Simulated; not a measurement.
Pulling on the C1–S2 bond in CS (multiplicity 1 held). Energies count from the point at 1.532 Å.


```csv
level,energy at R = 6.128 Å (kcal/mol),cost
R-HF/cc-pV(T+d)Z,205.58,-
U-HF/cc-pV(T+d)Z,96.74,-
R-PBE/cc-pV(T+d)Z,231.73,×1
U-PBE/cc-pV(T+d)Z,179.05,-
R-r2SCAN/cc-pV(T+d)Z,251.05,×3
U-r2SCAN/cc-pV(T+d)Z,168.42,-
R-B3LYP/cc-pV(T+d)Z,244.17,×1
U-B3LYP/cc-pV(T+d)Z,165.75,-
R-wB97X-V/cc-pV(T+d)Z,243.37,×4
U-wB97X-V/cc-pV(T+d)Z,167.31,-
R-MP2/cc-pV(T+d)Z,257.98,-
U-MP2/cc-pV(T+d)Z,171.32,-
R-SCS-MP2/cc-pV(T+d)Z,244.74,-
U-SCS-MP2/cc-pV(T+d)Z,167.38,-
R-CCSDT(Q)/cc-pV(T+d)Z,223.98,×200
"CASSCF(10,8)/cc-pV(T+d)Z",156.72,-
"SC-NEVPT2 on CASSCF(10,8)/cc-pV(T+d)Z",166.29,-
"FIC-NEVPT4(SD) on CASSCF(10,8)/cc-pV(T+d)Z",163.61,-
"FIC-MRCISD on CASSCF(10,8)/cc-pV(T+d)Z",163.96,-
"FIC-MRCISD+Q on CASSCF(10,8)/cc-pV(T+d)Z",163.23,-
```

The rows run from 96.74 (U-HF/cc-pV(T+d)Z) to 257.98 kcal/mol (R-MP2/cc-pV(T+d)Z). The 4 U-functionals in cc-pV(T+d)Z without D3 or D4 span 13.30, from U-B3LYP to U-PBE. R-CCSDT(Q) ends too high (223.98 kcal/mol, against 163.23 from FIC-MRCISD+Q): at this distance its value, like those of the other restricted levels, is a failure of a method built on one closed-shell determinant and not the bond's true energy.

Restricted levels (R-, RO-) in cc, def2 and unpolarised 6-31G sets keep to the state of the molecule at rest. Unrestricted levels (U-) break spin symmetry where that is lower. Active spaces are followed from rest. Curves can end on different states.

Frozen-core correlation.

Doubts at one or more of the structures used: a restricted determinant that unrestricted orbitals would lower (R-HF/cc-pV(T+d)Z, R-PBE/cc-pV(T+d)Z, R-r2SCAN/cc-pV(T+d)Z, R-B3LYP/cc-pV(T+d)Z, R-wB97X-V/cc-pV(T+d)Z, R-MP2/cc-pV(T+d)Z, R-SCS-MP2/cc-pV(T+d)Z, R-CCSDT(Q)/cc-pV(T+d)Z); a spin-contaminated determinant (U-HF/cc-pV(T+d)Z, U-PBE/cc-pV(T+d)Z, U-r2SCAN/cc-pV(T+d)Z, U-B3LYP/cc-pV(T+d)Z, U-wB97X-V/cc-pV(T+d)Z, U-MP2/cc-pV(T+d)Z, U-SCS-MP2/cc-pV(T+d)Z).

Codes used: unnamed code (Gaussian orbitals).

Costs are rough ratios of core time to R-PBE/cc-pV(T+d)Z (about 0.7 s over the structures, on one shared machine); a dash marks a level with no comparable run of its own.

The program is a quantum-chemistry and plane-wave code.
